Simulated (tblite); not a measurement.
# C3H2F2O (SMILES C=C1OC1(F)F) at GFN2-xTB

What is the vertical singlet–triplet gap of C3H2F2O at GFN2-xTB? 

The calculation is run with tblite 0.8.0.

13 further runs of the same task are left out: 13 set aside as unsound or not needed.

### 1 The molecule

C3H2F2O: 8 atoms, total charge 0, spin state singlet. As SMILES, `C=C1OC1(F)F`. The coordinates come from a GFN2-xTB relaxation.

Bond lengths: C1–C2 1.304 Å, C2–O3 1.381 Å, C2–C4 1.428 Å, O3–C4 1.377 Å, C4–F5 1.334 Å, C4–F6 1.335 Å, C1–H7 1.075 Å, C1–H8 1.074 Å. Some angles: C1–C2–O3 142.2°, C1–C2–C4 159.1°, O3–C2–C4 58.7°, C2–O3–C4 62.4°, C2–C4–O3 59.0°, C2–C4–F5 123.1°, C2–C4–F6 123.0°, O3–C4–F5 117.6°, O3–C4–F6 117.5°, F5–C4–F6 108.4°.

### 2 Energy and forces at GFN2-xTB

molecule.xyz

```xyz
8
start geometry
C      0.033280    -1.453170     0.254780
C      0.185000    -0.168090     0.093870
O      1.101850     0.852140     0.257090
C     -0.136260     1.180960    -0.247960
F     -0.193150     1.620230    -1.506760
F     -0.923280     1.953950     0.503910
H      0.828820    -2.060260     0.648000
H     -0.896260    -1.925770    -0.002910
```

calc.py

```python
"""GFN2-xTB energy and gradient"""
import json
import numpy as np
from tblite.interface import Calculator
from tblite.interface import symbols_to_numbers

symbols = list(map(str, np.loadtxt("molecule.xyz", skiprows=2, usecols=0, dtype=str, ndmin=1)))
numbers = np.array(symbols_to_numbers(symbols))
positions = np.loadtxt("molecule.xyz", skiprows=2, usecols=(1, 2, 3), ndmin=2) / 0.529177210903

calculator = Calculator("GFN2-xTB", numbers, positions, charge=0, uhf=0)
calculator.set("verbosity", 0)
calculator.set("accuracy", 0.1)
calculator.add("spin-polarization", 1.0)
result = calculator.singlepoint()

print(f"total energy: {result.get('energy') * 627.5095:.8f} kcal/mol")
eps = np.atleast_2d(result.get("orbital-energies")) * 27.211386
occ = np.atleast_2d(result.get("orbital-occupations"))
filled = occ.sum(axis=0) if eps.shape[0] == 1 else occ[0]
homo = np.nonzero(filled > 0.5)[0].max()
print("  MO   occupation   energy/eV")
for i in range(max(0, homo - 4), min(eps.shape[1], homo + 5)):
    print(f"{i + 1:4d} {filled[i]:10.4f} {eps[0, i]:12.4f}")
mu = result.get("dipole") * 2.541746
print(f"|mu|: {np.linalg.norm(mu):.4f} D, components " + " ".join(f"{c:.4f}" for c in mu))
q = result.get("charges")
g = result.get("gradient")
print("atom     charge      dE/dx        dE/dy        dE/dz   (Eh/bohr)")
for i, s in enumerate(symbols):
    print(f"{s:<2}{i + 1:<3} {q[i]:9.4f} {g[i, 0]:12.7f} {g[i, 1]:12.7f} {g[i, 2]:12.7f}")
print(f"gradient norm {np.linalg.norm(g):.6f} Eh/bohr")
out = {k: np.asarray(result.get(k)).tolist() for k in ("energy", "gradient", "charges", "dipole", "orbital-energies", "orbital-occupations")}
out.update(symbols=symbols, positions=(positions * 0.529177210903).tolist())
json.dump(out, open("results.json", "w"))
```

The run is started by

```
$ python calc.py
```

What it wrote:

```text
total energy: -13118.92031499 kcal/mol
  MO   occupation   energy/eV
  13     1.0000     -14.9170
  14     1.0000     -14.7167
  15     1.0000     -14.2739
  16     1.0000     -12.8794
  17     1.0000     -12.3812
  18     0.0000      -6.9344
  19     0.0000      -3.1413
  20     0.0000       0.3018
  21     0.0000       0.7950
|mu|: 3.0085 D, components -0.3579 -2.9651 0.3622
atom     charge      dE/dx        dE/dy        dE/dz   (Eh/bohr)
C 1     -0.1075    0.0001007    0.0002803   -0.0001537
C 2      0.1136   -0.0001779   -0.0003939   -0.0000224
O 3     -0.2670   -0.0000082    0.0000516    0.0000434
C 4      0.4640    0.0001628    0.0000326   -0.0002002
F 5     -0.1990   -0.0000226   -0.0000052    0.0000943
F 6     -0.1994   -0.0000430    0.0000450    0.0000943
H 7      0.1013   -0.0000278    0.0000099    0.0000752
H 8      0.0938    0.0000160   -0.0000203    0.0000691
gradient norm 0.000637 Eh/bohr
```

It took 0.33 s on 1 thread of Intel Xeon at 2.50GHz (Skylake/Cascade Lake), shared host.

### 3 The triplet at the same level

script.py

```python
# GFN2-xTB energy and gradient with ASE
import json
import numpy as np
from ase import Atoms
from tblite.ase import TBLite
from ase.units import kcal, mol as mol_
from ase.units import Debye

molecule = Atoms(
    symbols=["C", "C", "O", "C", "F", "F", "H", "H"],
    positions=[
        [0.033280, -1.453170, 0.254780],
        [0.185000, -0.168090, 0.093870],
        [1.101850, 0.852140, 0.257090],
        [-0.136260, 1.180960, -0.247960],
        [-0.193150, 1.620230, -1.506760],
        [-0.923280, 1.953950, 0.503910],
        [0.828820, -2.060260, 0.648000],
        [-0.896260, -1.925770, -0.002910],
    ],
)
start = molecule.get_positions()

molecule.calc = TBLite(
    method="GFN2-xTB",
    multiplicity=3,
    accuracy=0.1,
    spin_polarization=1.0,
    verbosity=0,
)
print(f"Potential energy: {molecule.get_potential_energy() / (kcal / mol_):.6f} kcal/mol")
print(f"Dipole: {np.linalg.norm(molecule.get_dipole_moment()) / Debye:.4f} D")
print("Charges:", np.round(molecule.get_charges(), 4))
print("Forces (eV/angstrom):")
for a, F in zip(molecule, molecule.get_forces()):
    print(f"{a.symbol:<2} {F[0]:11.6f} {F[1]:11.6f} {F[2]:11.6f}")
json.dump(dict(energy=molecule.get_potential_energy(), forces=molecule.get_forces().tolist(), dipole=molecule.get_dipole_moment().tolist(), charges=molecule.get_charges().tolist(),
               symbols=molecule.get_chemical_symbols(), start=start.tolist(), final=molecule.positions.tolist()), open("results.json", "w"))
```

The run is started by

```
$ python script.py
```

What it wrote:

```text
Potential energy: -13004.062808 kcal/mol
Dipole: 2.9320 D
Charges: [-0.0949  0.0774 -0.2276  0.4579 -0.2016 -0.202   0.0981  0.0928]
Forces (eV/angstrom):
C    -1.144787  -11.180638    1.462627
C     0.304682   11.290300   -1.802138
O     1.370672    0.541746    0.406913
C    -0.466562   -1.097638    0.033291
F     0.012473    0.249642   -0.167555
F    -0.066270    0.288015    0.050516
H     0.019133   -0.054333    0.020363
H    -0.029341   -0.037093   -0.004017
```

Wall time 0.45 s (1 thread of Intel Xeon at 2.50GHz (Skylake/Cascade Lake), shared host).

### 4 Summary of results

Level: GFN2-xTB.

| quantity | value |
| --- | --- |
| singlet: total energy | -20.90633 Eh |
| singlet: dipole moment | 3.01 D |
| singlet: HOMO energy | -12.38 eV |
| singlet: LUMO energy | -6.93 eV |
| singlet: HOMO–LUMO gap | 5.45 eV |
| singlet: largest force on an atom | 0.022 eV/Å |
| triplet: total energy | -20.72329 Eh |
| triplet: dipole moment | 2.93 D |
| triplet: largest force on an atom | 11.437 eV/Å |
| vertical energy of the triplet above the singlet | 4.981 eV |

What this shows: At this shape the triplet lies 4.98 eV (481 kJ/mol) above the singlet. Mulliken charges (triplet) run from -0.23 on O3 to +0.46 on C4.
